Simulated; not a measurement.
# doublet [AlH3]− at 6 levels

Wanted: a comparison of 6 runs (UHF/3-21G, U-r2SCAN0/3-21G, UB3LYP/3-21G, UB3LYP/6-31G*, UHSE06/6-31G*, USVWN5/6-31G*) of doublet [AlH3]−. 

The results are computed with an electronic-structure code.

61 further runs of the same task are left out: 2 that didn't finish, 59 set aside as unsound or not needed.

## 1. The system as given

[AlH3]−: 4 atoms, total charge -1, spin state doublet. As SMILES of the parent species, `[H][Al]([H])[H]`. Geometry: a GFN2-xTB relaxation, a rough one for these elements and not checked as a minimum. That shape belongs to the parent species and isn't relaxed for this state.

Bond lengths: Al1–H2 1.553 Å, Al1–H3 1.553 Å, Al1–H4 1.553 Å. Angles: H2–Al1–H3 120.0°, H2–Al1–H4 120.0°, H3–Al1–H4 120.0°.

## 2. A single-point energy at UHF/3-21G (run 1)

Contents of job.yaml:

```yaml
crystal:
  periodic: [false, false, false]
  atoms:
    - {symbol: Al, position_ang: [-0.000010, -0.000020, 0.000020]}
    - {symbol: H, position_ang: [1.552650, -0.030520, 0.014610]}
    - {symbol: H, position_ang: [-0.749810, 1.359840, -0.019120]}
    - {symbol: H, position_ang: [-0.802830, -1.329300, 0.004480]}
basis:
  gaussian:
    orbitals: 3-21G.json
total_charge: -1
magnetization:
  spin_polarized: true
  initial_magnetization: 1
hamiltonian:
  xc: hf
accuracy: high
```

The basis set 3-21G is read from a file made from the Basis Set Exchange's data (not shown).

Command:

```bash
dft run job.yaml --threads 1 --pin off --max-ram 2610MiB --events-out events.jsonl --progress --plain --runs-dir runs
```

Standard output:

```text
Warning: RAYON_NUM_THREADS=1 ignored (pool sized by the plan → 1); use --threads N
Functional definition: HF
  name "HF"
  exchange = exact_x
  correlation = 0
374 factors; integrals over basis functions are off by at most 2.8e-9 eV
mean field evaluation 1: about -6591.7280 eV, gradient 5.9e0 eV
mean field evaluation 2: about -6591.7301 eV, gradient 6.0e0 eV
mean field evaluation 4: about -6592.2134 eV, gradient 6.9e-1 eV
mean field evaluation 8: about -6592.2282 eV, gradient 1.9e-4 eV
mean field -6592.22819680 eV, -242.2599178597 hartree, gradient 3.9e-8 eV, S^2 0.764801; 0 other end points of the search recorded, 0 dependent functions left out
reference -6592.22819680 eV, -242.2599178597 hartree; 9, 8 occupied and 10, 11 virtual orbitals, 374 factors
Total energy: -6592.22819680 eV, -242.2599178597 hartree
```

Wall time 0.08 s (1 thread of Arm Neoverse V2, shared host).

## 3. The energy at U-r2SCAN0/3-21G (run 2)

Contents of run.yaml:

```yaml
crystal:
  periodic: [false, false, false]
  atoms:
    - {symbol: Al, position_ang: [-0.000010, -0.000020, 0.000020]}
    - {symbol: H, position_ang: [1.552650, -0.030520, 0.014610]}
    - {symbol: H, position_ang: [-0.749810, 1.359840, -0.019120]}
    - {symbol: H, position_ang: [-0.802830, -1.329300, 0.004480]}
basis:
  gaussian: {orbitals: 3-21G.json}
total_charge: -1
magnetization: {spin_polarized: true, initial_magnetization: 1}
hamiltonian: {xc: {name: r2SCAN0}}
accuracy: high
```

The basis set 3-21G is read from a file made from the Basis Set Exchange's data (not shown).

Command:

```bash
dft run run.yaml --threads 1 --pin off --max-ram 2610MiB --events-out events.jsonl --progress --plain --runs-dir runs
```

Standard output:

```text
Warning: RAYON_NUM_THREADS=1 ignored (pool sized by the plan → 1); use --threads N
Functional definition: r2SCAN0
  name "r2SCAN0"
  parameter a = 0.25
  parameter k0 = 0.174
  parameter k1 = 0.065
  parameter a1 = 4.9479
  exchange = (1 - a)*r2scan_x(k0 = k0, k1 = k1, a1 = a1) + a*exact_x
  correlation = r2scan_c
374 factors; integrals over basis functions are off by at most 2.8e-9 eV
mean field evaluation 1: about -6606.5716 eV, gradient 3.7e0 eV
mean field evaluation 2: about -6606.7002 eV, gradient 1.4e0 eV
mean field evaluation 4: about -6606.7225 eV, gradient 1.2e-1 eV
mean field evaluation 8: about -6606.7193 eV, gradient 2.9e-3 eV
mean field evaluation 16: about -6606.7193 eV, gradient 1.5e-7 eV
mean field -6606.71930596 eV, -242.7924562989 hartree, gradient 3.4e-8 eV, S^2 0.757126; 0 other end points of the search recorded, 0 dependent functions left out
reference -6606.71930871 eV, -242.7924563998 hartree; 9, 8 occupied and 10, 11 virtual orbitals, 374 factors
Total energy: -6606.71930871 eV, -242.7924563998 hartree
```

Wall time 2.4 s (1 thread of Arm Neoverse V2, shared host); peak memory 0.18 GiB.

Run 3 isn't shown in full; the table further down has it.

## 4. The energy at UB3LYP/6-31G(d) (spherical functions) (run 4)

Contents of input.yaml:

```yaml
crystal:
  periodic: [false, false, false]
  atoms:
    - {symbol: Al, position_ang: [-0.000010, -0.000020, 0.000020]}
    - {symbol: H, position_ang: [1.552650, -0.030520, 0.014610]}
    - {symbol: H, position_ang: [-0.749810, 1.359840, -0.019120]}
    - {symbol: H, position_ang: [-0.802830, -1.329300, 0.004480]}
basis:
  gaussian:
    orbitals: 6-31G_st_-spherical.json
total_charge: -1
magnetization:
  spin_polarized: true
  initial_magnetization: 1
hamiltonian:
  xc: {name: B3LYP}
accuracy: high
```

The basis set 6-31G* is read from a file made from the Basis Set Exchange's data (not shown).

Command:

```bash
dft run input.yaml --threads 1 --pin off --max-ram 2610MiB --events-out events.jsonl --progress --plain --runs-dir runs
```

Standard output:

```text
Warning: RAYON_NUM_THREADS=1 ignored (pool sized by the plan → 1); use --threads N
Functional definition: B3LYP
  name "B3LYP"
  parameter a0 = 0.2
  parameter ax = 0.72
  parameter ac = 0.81
  exchange = (1 - a0 - ax)*slater_x + ax*b88_x + a0*exact_x
  correlation = (1 - ac)*vwn_rpa_c + ac*lyp_c
453 factors; integrals over basis functions are off by at most 3.6e-9 eV
mean field evaluation 1: about -6644.7803 eV, gradient 5.0e0 eV
mean field evaluation 2: about -6644.9466 eV, gradient 1.8e0 eV
mean field evaluation 4: about -6644.9744 eV, gradient 2.8e-1 eV
mean field evaluation 8: about -6645.0165 eV, gradient 2.3e-2 eV
mean field evaluation 16: about -6645.0165 eV, gradient 1.0e-6 eV
mean field -6645.01651588 eV, -244.1998528048 hartree, gradient 7.7e-8 eV, S^2 0.752663; 0 other end points of the search recorded, 0 dependent functions left out
reference -6645.01654837 eV, -244.1998539987 hartree; 9, 8 occupied and 15, 16 virtual orbitals, 453 factors
Total energy: -6645.01654837 eV, -244.1998539987 hartree
```

Wall time 1.6 s (1 thread of Arm Neoverse V2, shared host); peak memory 0.11 GiB.

Run 5 isn't shown in full; the table further down has it.

## 5. The energy at USVWN5/6-31G(d) (spherical functions) (run 6)

Changes to run.yaml since step 3:

```diff
@@ -8,6 +8,10 @@
 basis:
-  gaussian: {orbitals: 3-21G.json}
+  gaussian:
+    orbitals: 6-31G_st_-spherical.json
 total_charge: -1
-magnetization: {spin_polarized: true, initial_magnetization: 1}
-hamiltonian: {xc: {name: r2SCAN0}}
+magnetization:
+  spin_polarized: true
+  initial_magnetization: 1
+hamiltonian:
+  xc: {name: SVWN5}
 accuracy: high
```

The basis set 6-31G* is read from a file made from the Basis Set Exchange's data (not shown).

Command:

```bash
dft run run.yaml --threads 1 --pin off --max-ram 2610MiB --events-out events.jsonl --progress --plain --runs-dir runs
```

Standard output:

```text
Warning: RAYON_NUM_THREADS=1 ignored (pool sized by the plan → 1); use --threads N
Functional definition: SVWN5
  name "SVWN5"
  exchange = slater_x
  correlation = vwn5_c
453 factors; integrals over basis functions are off by at most 3.6e-9 eV
mean field evaluation 1: about -6614.1225 eV, gradient 5.9e0 eV
mean field evaluation 2: about -6614.3214 eV, gradient 3.3e0 eV
mean field evaluation 4: about -6614.4199 eV, gradient 1.0e-1 eV
mean field evaluation 8: about -6614.4191 eV, gradient 8.0e-4 eV
mean field -6614.41914301 eV, -243.0754200913 hartree, gradient 2.2e-8 eV, S^2 0.751787; 0 other end points of the search recorded, 0 dependent functions left out
reference -6614.41914598 eV, -243.0754202004 hartree; 9, 8 occupied and 15, 16 virtual orbitals, 453 factors
Total energy: -6614.41914598 eV, -243.0754202004 hartree
```

Run time: 0.73 s. Hardware: 1 thread of Arm Neoverse V2, shared host; peak memory 0.098 GiB.

## 6. The series

```tsv
run	level	energy (Eh)	⟨S²⟩	wall time
1	UHF/3-21G	-242.259918	0.765	0.08 s
2	U-r2SCAN0/3-21G	-242.792456	0.757	2.4 s
3	UB3LYP/3-21G	-242.858680	0.753	1.1 s
4	UB3LYP/6-31G* (spherical functions)	-244.199854	0.753	1.6 s
5	UHSE06/6-31G* (spherical functions)	-244.045398	0.754	1.9 s
6	USVWN5/6-31G* (spherical functions)	-243.075420	0.752	0.73 s
```

## 7. What came out

| quantity | value |
| --- | --- |
| run 6: total energy | -243.07542 Eh |
| run 6: ⟨S²⟩ | 0.752 |

**Reading.** Totals of different functionals can't be ranked against each other. All runs together took 7.8 s, the longest 2.4 s.
